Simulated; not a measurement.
# C₂H₆O+ (doublet): energies up the ladder, part 2 of 2

Aim: energies up the ladder, for C₂H₆O+ (doublet), with the cost of each level. Charge +1. Spin multiplicity 2.

Gaussian bases. The steps go on from the part before.

### Step 11. Single point, PBE0-D4/def2-SVP

Contents of input.yaml:

```yaml
crystal:
  periodic: [false, false, false]
  atoms:
    - { symbol: C, position_ang: [-1.24958379, 0.14760056, 0.31963643] }
    - { symbol: C, position_ang: [-0.02206936, -0.43111817, -0.26914877] }
    - { symbol: O, position_ang: [1.19497926, -0.0086329, 0.10768097] }
    - { symbol: H, position_ang: [-2.12861987, -0.32703525, -0.1151118] }
    - { symbol: H, position_ang: [-1.30901104, 1.22456342, 0.12723084] }
    - { symbol: H, position_ang: [-1.27639809, -0.00533883, 1.40419987] }
    - { symbol: H, position_ang: [0.04982504, -1.56767628, -0.26535856] }
    - { symbol: H, position_ang: [0.02119962, -0.4676256, -1.40652695] }
    - { symbol: H, position_ang: [1.17244825, 0.69453305, 0.78651798] }
magnetization:
  spin_polarized: true
  initial_magnetization: 1
total_charge: 1
basis:
  gaussian: { orbitals: def2-SVP }
hamiltonian:
  xc: pbe0
  dispersion: d4
```

The run is started by

```sh
$ dft run input.yaml --threads 4 --pin off --max-ram 10240MiB --backend cpu --events-out ev --progress --plain --runs-dir out
```

Standard output:

```text
Warning: RAYON_NUM_THREADS=4 ignored (pool sized by the plan → 4); use --threads N
Engine: dft, aarch64-unknown-linux-gnu
Functional definition: PBE0
  parameter a = 0.25
  parameter kappa = 0.804
  parameter beta = 0.06672455060314922
  exchange = (1 - a)*pbe_x(kappa = kappa, mu = beta*pi^2/3) + a*exact_x
  correlation = pbe_c(beta = beta)
807 factors; their error is unknown
mean field evaluation 1: about -4191.1829 eV, gradient 4.7e1 eV
mean field evaluation 2: about -4186.6865 eV, gradient 5.8e1 eV
mean field evaluation 4: about -4200.7022 eV, gradient 3.7e0 eV
mean field evaluation 8: about -4200.7569 eV, gradient 1.6e-1 eV
mean field evaluation 16: about -4200.7570 eV, gradient 1.3e-5 eV
mean field -4200.75702877 eV, -154.3749734319 hartree, gradient 1.3e-5 eV, S^2 0.754588; 0 other end points of the search recorded, 0 dependent functions left out
reference -4200.75704860 eV, -154.3749741606 hartree; 13, 12 occupied and 59, 60 virtual orbitals, 807 factors
Total energy: -4200.82044153 eV, -154.3773038079 hartree
```

It took 0.7 s on 4 threads of Arm Neoverse V1, shared host; peak memory 0.14 GiB.

### Step 12. Single point, PBE-D4/def2-SVP

Edit input.yaml of step 11 so:

```diff
@@ -19,3 +19,3 @@
 hamiltonian:
-  xc: pbe0
+  xc: pbe
   dispersion: d4
```

The run is started by

```sh
$ dft run input.yaml --threads 4 --pin off --max-ram 10240MiB --backend cpu --events-out ev --progress --plain --runs-dir out
```

Standard output, shortened:

```text
Warning: RAYON_NUM_THREADS=4 ignored (pool sized by the plan → 4); use --threads N
[... 6 set-up lines as earlier in the session ...]
807 factors; their error is unknown
mean field evaluation 1: about -4186.5296 eV, gradient 5.6e1 eV
mean field evaluation 2: about -4167.1278 eV, gradient 8.5e1 eV
mean field evaluation 4: about -4200.2009 eV, gradient 8.8e0 eV
mean field evaluation 8: about -4200.5433 eV, gradient 2.1e-1 eV
mean field evaluation 16: about -4200.5096 eV, gradient 8.1e-5 eV
mean field -4200.50956079 eV, -154.3658791514 hartree, gradient 9.7e-6 eV, S^2 0.752002; 0 other end points of the search recorded, 0 dependent functions left out
reference -4200.50958930 eV, -154.3658801992 hartree; 13, 12 occupied and 59, 60 virtual orbitals, 807 factors
Total energy: -4200.58701769 eV, -154.3687256401 hartree
```

Run time: 0.72 s. Hardware: 4 threads of Arm Neoverse V1, shared host; peak memory 0.11 GiB.

### Step 13. Single point, CCSD(T)/def2-TZVPP

Edit input.yaml of step 12 so:

```diff
@@ -17,5 +17,6 @@
 basis:
-  gaussian: { orbitals: def2-SVP }
-hamiltonian:
-  xc: pbe
-  dispersion: d4
+  gaussian: { orbitals: def2-TZVPP }
+correlation:
+  method: ccsd_t
+scf:
+  omitted_lower_state_checks: [cluster_reference]
```

The run is started by

```sh
$ dft run input.yaml --threads 4 --pin off --max-ram 10240MiB --backend cpu --events-out ev --progress --plain --runs-dir out
```

Standard output, shortened:

```text
Warning: RAYON_NUM_THREADS=4 ignored (pool sized by the plan → 4); use --threads N
[...]
Functional definition: HF
[...]
1039 factors; integrals over basis functions are off by at most 1.1e-3 eV
[...]
mean field -4184.93781433 eV, -153.7936280239 hartree, gradient 3.0e-6 eV, S^2 0.772752; 0 other end points of the search recorded, 0 dependent functions left out
3 core orbitals not correlated: weight in the atoms' cores, before any rotation towards them, 1.000 or more for the frozen orbitals, at most 0.000 for the correlated occupied ones
reference -4184.93781433 eV, -153.7936280239 hartree; 10, 9 occupied and 164, 165 virtual orbitals, 1039 factors
second order -15.16849029 eV of doubles, -0.00000000 eV of singles
cycle   1  -15.68829483 eV  change   -5.2e-1 eV  update   9.5e-2
[...]
cycle  12  -16.28244407 eV  change   -5.3e-6 eV  update   1.1e-5
perturbative correction -0.59802900 eV, -0.0219771605 hartree
Total energy: -4201.81828740 eV, -154.4139739674 hartree
Checks for a lower state left out: cluster_reference
```

Wall time 75 s (4 threads of Arm Neoverse V1, shared host); peak memory 4.3 GiB.

### Step 14. Single point, MP2/def2-QZVPP

Edit input.yaml of step 13 so:

```diff
@@ -17,5 +17,5 @@
 basis:
-  gaussian: { orbitals: def2-TZVPP }
+  gaussian: { orbitals: def2-QZVPP.json }
 correlation:
-  method: ccsd_t
+  method: mp2
 scf:
```

The run is started by

```sh
$ dft run input.yaml --threads 4 --pin off --max-ram 10240MiB --backend cpu --events-out ev --progress --plain --runs-dir out
```

Standard output, shortened:

```text
Warning: RAYON_NUM_THREADS=4 ignored (pool sized by the plan → 4); use --threads N
[...]
[... 1 set-up line as earlier in the session ...]
[...]
2099 factors; integrals over basis functions are off by at most 9.2e-4 eV
[...]
mean field -4185.13903846 eV, -153.8010228743 hartree, gradient 7.8e-6 eV, S^2 0.773056; 0 other end points of the search recorded, 0 dependent functions left out
3 core orbitals not correlated: weight in the atoms' cores, before any rotation towards them, 1.000 or more for the frozen orbitals, at most 0.000 for the correlated occupied ones
reference -4185.13903846 eV, -153.8010228743 hartree; 10, 9 occupied and 338, 339 virtual orbitals, 2099 factors
second order -16.23006327 eV of doubles, -0.00000000 eV of singles
Total energy: -4201.36910173 eV, -154.3974666982 hartree
Checks for a lower state left out: cluster_reference
```

It took 11 s on 4 threads of Arm Neoverse V1, shared host; peak memory 1.5 GiB.

### Step 15. Extrapolation to the basis-set limit

CCSD(T)/CBS estimate, frozen core: MP2 correlation extrapolated, CCSD(T) less MP2 from the smaller set, from def2-TZVPP and def2-QZVPP: mean field -4185.1668 eV, total -4203.8952 eV. The exponents are 7.88 (mean field) and 2.97 (correlation).

### Step 16. The levels compared

| level | C1–C2 (Å) | C2–O3 (Å) | rotational constants (MHz) | highest frequency (cm⁻¹) | CPU time |
| --- | --- | --- | --- | --- | --- |
| PBE0-D4/def2-TZVPP | 1.4793 | 1.3423 | 37972, 9323.7, 8176.2 | 3649 | 59 s |

Constants are for the commonest isotopes at the equilibrium geometry; times are CPU times of the relaxations.

### Step 17. Total energies

| level | energy (eV) | CPU time |
| --- | --- | --- |
| PBE-D4/def2-TZVPP | -4205.4696 | 5 s |
| r2SCAN-D4/def2-TZVPP | -4208.1725 | 10 s |
| B3LYP-D4/def2-TZVPP | -4210.7428 | 6.9 s |
| wB97M-V/def2-TZVPP | -4208.2476 | 22 s |
| B2PLYP/def2-TZVPP | -4206.8153 | 11 s |
| LDA/def2-TZVPP | -4175.0996 | 2.8 s |
| PBE0-D4/def2-SVP | -4200.8204 | 2.4 s |
| PBE-D4/def2-SVP | -4200.5870 | 2.5 s |
| CCSD(T)/def2-TZVPP | -4201.8183 | 5 min |
| MP2/def2-QZVPP | -4201.3691 | 44 s |
| CCSD(T)/CBS | -4203.8952 | - |

### Step 18. What came out

This closing draws on all 2 parts.

```
                         quantity             value
      C1–C2 at PBE0-D4/def2-TZVPP           1.479 Å
      C2–O3 at PBE0-D4/def2-TZVPP           1.342 Å
frequencies at PBE0-D4/def2-TZVPP  125 to 3649 cm⁻¹
            energy at CCSD(T)/CBS      -4203.895 eV
```

What this shows: No mode is imaginary, so the geometry is a minimum. These totals serve in differences with atoms or fragments at the same level; alone they don't rank the methods.
